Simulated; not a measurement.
# C3H10O2: geometry at several levels, part 3 of 3

Wanted for C3H10O2: geometry at several levels.

Gaussian bases. Earlier steps stand in the parts before.

## (5) Relaxation, LDA/def2-SVP

input.yaml reads:

```yaml
crystal:
  periodic: [false, false, false]
  atoms:
    - { symbol: C, position_ang: [-1.90637892, -0.57696731, 0.32230403] }
    - { symbol: C, position_ang: [-1.2070424, 0.42588054, 1.22989783] }
    - { symbol: O, position_ang: [0.07506121, -0.03104388, 1.68121407] }
    - { symbol: C, position_ang: [1.63833658, 0.67295743, -1.33861799] }
    - { symbol: O, position_ang: [1.19733878, -0.55329205, -0.8108901] }
    - { symbol: H, position_ang: [-2.15509169, -1.51109423, 0.87065435] }
    - { symbol: H, position_ang: [-2.85636281, -0.16164105, -0.07179825] }
    - { symbol: H, position_ang: [-1.24107132, -0.83318527, -0.52680817] }
    - { symbol: H, position_ang: [-1.84724596, 0.69553126, 2.10293362] }
    - { symbol: H, position_ang: [-1.00270729, 1.36892755, 0.68171674] }
    - { symbol: H, position_ang: [-0.06456153, -0.87175409, 2.15772907] }
    - { symbol: H, position_ang: [0.86855146, 1.48626764, -1.29733171] }
    - { symbol: H, position_ang: [2.55842893, 1.06947879, -0.84004013] }
    - { symbol: H, position_ang: [1.88971065, 0.52340359, -2.41016786] }
    - { symbol: H, position_ang: [0.95778431, -0.39779894, 0.1345545] }
basis:
  gaussian: { orbitals: def2-SVP }
hamiltonian:
  xc: lda
relax:
  f_tol: 0.004
  max_steps: 150
```

Started as:

```console
$ dft run input.yaml --threads 4 --pin off --max-ram 10240MiB --backend cpu --events-out ev --progress --plain --runs-dir out
```

Standard output, shortened:

```text
Warning: RAYON_NUM_THREADS=4 ignored (pool sized by the plan → 4); use --threads N
[...]
Functional definition: SPW92
[...]
1340 factors; their error is unknown
[...]
mean field -7301.47604776 eV, -268.3242956369 hartree, gradient 1.9e-5 eV, S^2 0.000000; 0 other end points of the search recorded, 0 dependent functions left out
[...]
reference -7301.47607997 eV, -268.3242968206 hartree; 22, 22 occupied and 98, 98 virtual orbitals, 1340 factors
[...]
Atom 10 at    -0.089585    -0.936513     2.146717 Å, force    -0.000185    -0.000332    -0.000136 eV/Å
Atom 11 at     0.581236     1.367563    -1.245947 Å, force    -0.001274     0.000738    -0.000119 eV/Å
Atom 12 at     2.301375     1.170449    -0.750624 Å, force     0.001220     0.000687     0.000690 eV/Å
Atom 13 at     1.737050     0.526877    -2.323202 Å, force     0.000102    -0.000202    -0.000727 eV/Å
Atom 14 at     0.931155    -0.465008     0.244943 Å, force     0.000208    -0.000186    -0.001038 eV/Å
Dipole moment:    -0.382522     0.076777     0.370262 e Å
```

Wall time 15 s (4 threads of Arm Neoverse V2, shared host); peak memory 0.15 GiB.

The steps of the relaxation:

| step | E - E(step 1) (eV) | largest force component (eV/Å) |
| --- | --- | --- |
| 1 | 0.0000 | 0.6057 |
| 2 | -0.0434 | 0.3302 |
| 3 | -0.0552 | 0.2168 |
| 4 | -0.0377 | 0.6993 |
| 5 | -0.0583 | 0.0220 |
| 6 | -0.0594 | 0.0269 |
| 7 | -0.0603 | 0.0369 |
| 8 | -0.0605 | 0.0164 |
| 9 | -0.0605 | 0.0095 |
| 10 | -0.0605 | 0.0058 |
| 11 | -0.0606 | 0.0069 |
| 12 | -0.0606 | 0.0213 |
| 13 | -0.0606 | 0.0116 |
| 14 | -0.0606 | 0.0066 |
| 15 | -0.0607 | 0.0028 |
| 16 | -0.0607 | 0.0124 |
| 17 | -0.0607 | 0.0047 |
| 18 | -0.0607 | 0.0023 |
| 19 | -0.0607 | 0.0017 |
| 20 | -0.0571 | 0.2355 |
| 21 | -0.0607 | 0.0013 |

Step 1 is the start. Steps 4, 20 were tried and not accepted.

Before: Bond lengths: C1–C2 1.523 Å, C2–O3 1.434 Å, C4–O5 1.406 Å, C1–H6 1.111 Å, C1–H7 1.109 Å, C1–H8 1.109 Å, C2–H9 1.116 Å, C2–H10 1.110 Å, O3–H11 0.976 Å, C4–H12 1.121 Å, C4–H13 1.119 Å, C4–H14 1.111 Å, O5–H15 0.988 Å. Angles (14 of 20 angles, heavy atoms first): C1–C2–O3 112.9°, C1–C2–H9 111.2°, C1–C2–H10 110.5°, O3–C2–H9 110.1°, O3–C2–H10 105.2°, C2–C1–H6 111.2°, C2–C1–H7 111.0°, C2–C1–H8 109.5°, C2–O3–H11 107.5°, C4–O5–H15 107.3°, O5–C4–H12 113.8°, O5–C4–H13 113.6°, O5–C4–H14 108.4°, H9–C2–H10 106.7°.

After: Bond lengths: C1–C2 1.504 Å, C2–O3 1.415 Å, C4–O5 1.384 Å, C1–H6 1.114 Å, C1–H7 1.111 Å, C1–H8 1.114 Å, C2–H9 1.118 Å, C2–H10 1.114 Å, O3–H11 0.978 Å, C4–H12 1.126 Å, C4–H13 1.121 Å, C4–H14 1.113 Å, O5–H15 0.997 Å. Angles (14 of 20 angles, heavy atoms first): C1–C2–O3 112.2°, C1–C2–H9 111.8°, C1–C2–H10 110.4°, O3–C2–H9 110.3°, O3–C2–H10 105.4°, C2–C1–H6 111.3°, C2–C1–H7 111.6°, C2–C1–H8 108.3°, C2–O3–H11 108.1°, C4–O5–H15 107.9°, O5–C4–H12 113.9°, O5–C4–H13 113.9°, O5–C4–H14 109.2°, H9–C2–H10 106.4°.

## (6) Relaxation, PBE-D4/def2-SVP

input.yaml, as its differences from that of step 5:

```diff
@@ -21,3 +21,4 @@
 hamiltonian:
-  xc: lda
+  xc: pbe
+  dispersion: d4
 relax:
```

Started as:

```console
$ dft run input.yaml --threads 4 --pin off --max-ram 10240MiB --backend cpu --events-out ev --progress --plain --runs-dir out
```

Standard output, shortened:

```text
Warning: RAYON_NUM_THREADS=4 ignored (pool sized by the plan → 4); use --threads N
[...]
Functional definition: PBE
[...]
1340 factors; their error is unknown
[...]
mean field -7353.27683736 eV, -270.2279395428 hartree, gradient 2.4e-5 eV, S^2 0.000000; 0 other end points of the search recorded, 0 dependent functions left out
[...]
reference -7353.27687185 eV, -270.2279408103 hartree; 22, 22 occupied and 98, 98 virtual orbitals, 1340 factors
[...]
Atom 10 at    -0.064282    -0.875434     2.154824 Å, force     0.000368     0.000080     0.000035 eV/Å
Atom 11 at     0.860560     1.480388    -1.312862 Å, force    -0.000288     0.000456    -0.000154 eV/Å
Atom 12 at     2.545515     1.078510    -0.826681 Å, force     0.000081     0.000311    -0.000070 eV/Å
Atom 13 at     1.907234     0.523022    -2.405464 Å, force    -0.000136    -0.000088    -0.000017 eV/Å
Atom 14 at     0.957090    -0.400236     0.131182 Å, force     0.000055    -0.001273     0.001736 eV/Å
Dipole moment:    -0.361798     0.076355     0.355666 e Å
```

Run time: 6 s. Hardware: 4 threads of Arm Neoverse V2, shared host; peak memory 0.15 GiB.

Relaxation path:

```csv
step,energy from step 1 (eV),largest force component (eV/Å)
1,0.0000,0.0104
2,0.0000,0.0040
3,0.0000,0.0038
4,0.0000,0.0038
5,0.0000,0.0017
```

Step 1 is the start.

Before: Bond lengths: C1–C2 1.523 Å, C2–O3 1.434 Å, C4–O5 1.406 Å, C1–H6 1.111 Å, C1–H7 1.109 Å, C1–H8 1.109 Å, C2–H9 1.116 Å, C2–H10 1.110 Å, O3–H11 0.976 Å, C4–H12 1.121 Å, C4–H13 1.119 Å, C4–H14 1.111 Å, O5–H15 0.988 Å. Angles (14 of 20 angles, heavy atoms first): C1–C2–O3 112.9°, C1–C2–H9 111.2°, C1–C2–H10 110.5°, O3–C2–H9 110.1°, O3–C2–H10 105.2°, C2–C1–H6 111.2°, C2–C1–H7 111.0°, C2–C1–H8 109.5°, C2–O3–H11 107.5°, C4–O5–H15 107.3°, O5–C4–H12 113.8°, O5–C4–H13 113.6°, O5–C4–H14 108.4°, H9–C2–H10 106.7°.

After: Bond lengths: C1–C2 1.523 Å, C2–O3 1.434 Å, C4–O5 1.406 Å, C1–H6 1.111 Å, C1–H7 1.109 Å, C1–H8 1.109 Å, C2–H9 1.116 Å, C2–H10 1.110 Å, O3–H11 0.976 Å, C4–H12 1.120 Å, C4–H13 1.119 Å, C4–H14 1.110 Å, O5–H15 0.988 Å. Angles (14 of 20 angles, heavy atoms first): C1–C2–O3 112.8°, C1–C2–H9 111.2°, C1–C2–H10 110.5°, O3–C2–H9 110.1°, O3–C2–H10 105.2°, C2–C1–H6 111.2°, C2–C1–H7 111.0°, C2–C1–H8 109.5°, C2–O3–H11 107.5°, C4–O5–H15 107.3°, O5–C4–H12 113.8°, O5–C4–H13 113.5°, O5–C4–H14 108.4°, H9–C2–H10 106.7°.

## (7) Geometries side by side

| level | C1–C2 (Å) | C2–O3 (Å) | C4–O5 (Å) | rotational constants (MHz) | dipole (D) | CPU time |
| --- | --- | --- | --- | --- | --- | --- |
| HF/STO-3G | 1.5455 | 1.4366 | 1.4273 | 9162.9, 1680.6, 1541.6 | 2.94 | 24 s |
| HF/6-31G* | 1.5201 | 1.4123 | 1.3953 | 7831.4, 1746.1, 1579.6 | 2.50 | 34 s |
| LDA/def2-SVP | 1.5043 | 1.4153 | 1.3844 | 6743, 2473.9, 2199.3 | 2.58 | 56 s |
| PBE-D4/def2-SVP | 1.5225 | 1.4339 | 1.4059 | 6820.3, 2153.8, 1929.7 | 2.46 | 22 s |

Constants are for the commonest isotopes at the equilibrium geometry; times are CPU times of the relaxations.

## (8) Summary of results

The summary covers parts 1 to 3.

```
                quantity    value
C1–C2 at PBE-D4/def2-SVP  1.523 Å
C2–O3 at PBE-D4/def2-SVP  1.434 Å
C4–O5 at PBE-D4/def2-SVP  1.406 Å
```

In words: The C1–C2 distance spreads over 0.041 Å, from LDA/def2-SVP (shortest) to HF/STO-3G.
